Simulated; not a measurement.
The input, for the program:

```yaml
crystal:
  periodic: [false, false, false]
  atoms:
    - {symbol: As, position_ang: [0.000000, -0.028104, 0.000000]}
    - {symbol: H, position_ang: [0.000000, 1.044500, -1.085896]}
    - {symbol: H, position_ang: [0.000000, 1.044492, 1.085904]}
basis:
  gaussian: {orbitals: 6-31G}
magnetization: {spin_polarized: true, initial_magnetization: 3}
correlation: {method: bccd_t, electrons: valence}
scf: {lower_state_search: full}
output: {forces: true}
```

```sh
$ dft run in.yaml --threads 1 --pin off --events-out ev --progress --plain --max-ram 2393MiB
```

The program prints:

```
315 factors; integrals over basis functions are off by at most 5.3e-4 eV
mean field evaluation 1: about -60810.5490 eV, gradient 5.8e0 eV
mean field evaluation 2: about -60810.6193 eV, gradient 5.8e0 eV
mean field evaluation 4: about -60810.9755 eV, gradient 1.0e0 eV
mean field evaluation 8: about -60810.9832 eV, gradient 2.5e-3 eV
mean field evaluation 16: about -60810.9832 eV, gradient 5.1e-8 eV
mean field evaluation 32: about -60810.9832 eV, gradient 1.5e-4 eV
mean field evaluation 64: about -60799.4577 eV, gradient 2.1e1 eV
mean field evaluation 96: about -60810.9832 eV, gradient 2.1e-3 eV
mean field evaluation 128: about -60810.9832 eV, gradient 8.9e-4 eV
mean field evaluation 160: about -60810.9832 eV, gradient 1.6e-6 eV
...
a density is far from that of the atoms, so the factors are made again for it
336 factors; integrals over basis functions are off by at most 2.5e-4 eV
...
mean field -60810.98356985 eV, -2234.7624270268 hartree, gradient 5.9e-6 eV, S^2 3.755019; 11 other end points of the search recorded, 0 dependent functions left out
determinant -60810.98356985 eV, -2234.7624270268 hartree, with singles and doubles -60816.21487399 eV, -2234.9546739080 hartree
determinant -60809.17861310 eV, -2234.6960960897 hartree, with singles and doubles -60814.85904248 eV, -2234.9048480193 hartree
determinant -60808.75587710 eV, -2234.6805608282 hartree, with singles and doubles -60814.58233131 eV, -2234.8946790713 hartree
9 core orbitals not correlated: weight in the atoms' cores, before any rotation towards them, 1.000 or more for the frozen orbitals, at most 0.000 for the correlated occupied ones
reference -60810.98356985 eV, -2234.7624270268 hartree; 10, 7 occupied and 14, 17 virtual orbitals, 336 factors
second order -5.00209662 eV of doubles, -0.00000000 eV of singles
...
cycle  15  -5.22762012 eV  change    3.3e-9 eV  update   8.2e-9
cycle  16  -5.22762013 eV  change   -8.8e-9 eV  update   7.0e-9
cycle  17  -5.22762013 eV  change   4.8e-10 eV  update   5.1e-9
cycle  18  -5.22762012 eV  change    5.4e-9 eV  update   7.2e-9
cycle  19  -5.22762012 eV  change    1.2e-9 eV  update   5.0e-9
cycle  20  -5.22762012 eV  change  -2.9e-11 eV  update   5.7e-9
cycle  21  -5.22762012 eV  change   7.5e-10 eV  update   5.0e-9
cycle  22  -5.22762012 eV  change   3.2e-10 eV  update   4.1e-9
cycle  23  -5.22762012 eV  change    2.3e-9 eV  update   4.4e-9
cycle  24  -5.22762012 eV  change  -4.1e-12 eV  update   3.5e-9
perturbative correction -0.06689343 eV, -0.0024582880 hartree
the calculation of the forces begins
the multipliers restart with 30 DIIS vectors
Total energy: -60816.27808339 eV, -2234.9569968107 hartree
Atom 0 at     0.000000    -0.028104     0.000000 Å, force     0.000000    -3.840541    -0.000014 eV/Å
Atom 1 at     0.000000     1.044500    -1.085896 Å, force     0.000000     1.920278    -2.103374 eV/Å
Atom 2 at     0.000000     1.044492     1.085904 Å, force    -0.000000     1.920263     2.103388 eV/Å
Dipole moment:     0.000000    -0.018944    -0.000000 e Å
```

Forces (eV/Å):
```
As   0.000 -3.841  0.000
H    0.000  1.920 -2.103
H    0.000  1.920  2.103
```

Ran on 1 thread of Arm Neoverse V1, shared host: 15 s wall, 0.12 GiB peak host memory.
